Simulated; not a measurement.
# Ge2N3: before and after

All numbers below come from DFT PBE, scalar-relativistic, plane waves, PAW.

The start was the A-type sesquioxide type (P-3m1, No. 164), relaxed within its symmetry. A cell of 5 atoms (1 times the primitive one) was then disturbed at random, relaxed without symmetry and relaxed once more on a fine mesh. For metals, differences of a few meV/atom aren't resolved. Weakly bound directions are ill-defined at this level, which has no dispersion term.

Before:

```
Ge N
1.0
     3.02693    0.00000    0.00000
    -1.51346    2.62139    0.00000
     0.00000    0.00000    6.78823
Ge N
2 3
Direct
  0.33333 0.66667 0.20805
  0.66667 0.33333 0.79195
  0.00000 0.00000 0.00000
  0.33333 0.66667 0.68046
  0.66667 0.33333 0.31954
```

After:

```
Ge N
1.0
     2.71994   -1.52256    0.00000
     2.71994    1.52256    0.00000
    -0.74786    0.00000    7.01030
Ge N
2 3
Direct
  0.76736 0.76736 0.76499
  0.31110 0.31110 0.20685
  0.84993 0.84993 0.02866
  0.64680 0.64680 0.31801
  0.42560 0.42560 0.68149
```

Is this a distortion of the same structure or a reconstruction, and what lowers the energy?

A reconstruction, from P-3m1 (No. 164) to Cm (No. 8). Each Ge has on average 8 Ge contacts in place of 9, longer on average (3.13 → 3.18 Å); each Ge has on average 4.5 N contacts in place of 6, shorter on average (2.08 → 1.93 Å).

What does it gain?

166 meV/atom, with the volume going from 10.77 to 11.61 Å³/atom. Against the elements the energy goes from 0.68 to 0.52 eV/atom, so the compound stays hypothetical.

Cost: 4 runs of about 7.4 core-minutes in all, on Intel Xeon 6975P-C (Granite Rapids) (shared hosts).